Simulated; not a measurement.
Two structures of CH2F3 (charge -1), singlet, reached by relaxing down either side of one saddle point (PBE0-D4/def2-TZVPD). Energies are electronic, without zero-point energy. Basis: def2-TZVPPD and def2-QZVPPD; cores frozen in the correlated methods. Extrapolation: Hartree–Fock as exp(−7.88 √X), correlation as X^−2.97. First:

| atom | x (Å) | y (Å) | z (Å) |
| --- | --- | --- | --- |
| F1 | -1.2107 | -0.9275 | 0.3723 |
| C2 | -0.3082 | -0.0781 | -0.2347 |
| F3 | 0.0784 | -0.7113 | -1.3983 |
| F4 | 1.7416 | 0.7550 | 1.3634 |
| H5 | -0.8744 | 0.8118 | -0.5381 |
| H6 | 0.5734 | 0.1502 | 0.4353 |

Second:

```xyz
6
angstrom
F -1.4931 -1.5955 0.8291
C 0.2109 0.2997 -0.1487
F 0.9337 -0.0868 -1.2588
F 1.1382 0.7702 0.7585
H -0.3907 1.1651 -0.4554
H -0.3990 -0.5527 0.2752
```

Task: Which bonds change from the first to the second?

Result: [CH₂F₂ ([F][CH2][F]) + F]⁻ → [CH₂F₂ ([F][CH2][F]) + F]⁻; bonds formed: C2–F4; bonds broken: F1–C2.

Task: Give the saddle point's structure and its height above each. (An estimate is asked for; the value comes from the calculation.)

Result: By the calculation: 84.7 kJ/mol above the first and 84.7 kJ/mol above the second (CCSD(T) at an estimated basis limit (MP2 extrapolated from triple and quadruple zeta, plus CCSD(T) − MP2 in triple zeta)).
```
6
angstrom
F -1.4804 -1.0200 -0.0810
C -0.0012 0.0005 0.0038
F 0.3570 -0.2070 -1.2565
F 1.3926 1.0711 0.3907
H -0.6430 0.8380 0.2016
H 0.3752 -0.6826 0.7414
```

T1 diagnostic: at most 0.019.

Labels in which every atom is bracketed show which atoms are joined, not bond orders.

For scale, one of the runs: CCSD(T)/def2-TZVPPD, 191 basis functions (an equivalent command: `dft run in.yaml --threads 4`). The run took 48 s on 4 CPU threads (shared host), with 2.4 GiB of host memory at its peak.
